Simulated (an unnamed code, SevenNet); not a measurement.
For Ge (P6₃/mmc, No. 194, 8 atoms in the cell; start mp-1091415; another form than the element's usual one), the machine-learned potential SevenNet-0 (trained on PBE and PBE+U data) gives:

| Quantity | Result |
|---|---|
| equilibrium lattice constant a | 4.052 Å |
| lattice parameter c | 13.392 Å |

Q: What does PBE-D4 (unnamed code, PAW) give for the same quantities?

A: 
- lattice constant a: 4.018 Å (falls by 0.8 %)
- lattice parameter c: 13.195 Å (decreases by 1.5 %)

Changes are worked out from the printed values.

Unless a cell is named, each level is at its own relaxed cell (SevenNet-0 23.80, PBE-D4 23.06 Å³/atom).

Caveats: the relaxation could not lower the start's symmetry, so the cell can be a saddle point above a distorted one (SevenNet-0, PBE-D4). The unnamed code's density-functional and Hartree–Fock values are scalar-relativistic unless marked +SOC, with PAW data made under PBE.

A start named mp-… is a Materials Project structure, which need not be a measured phase.
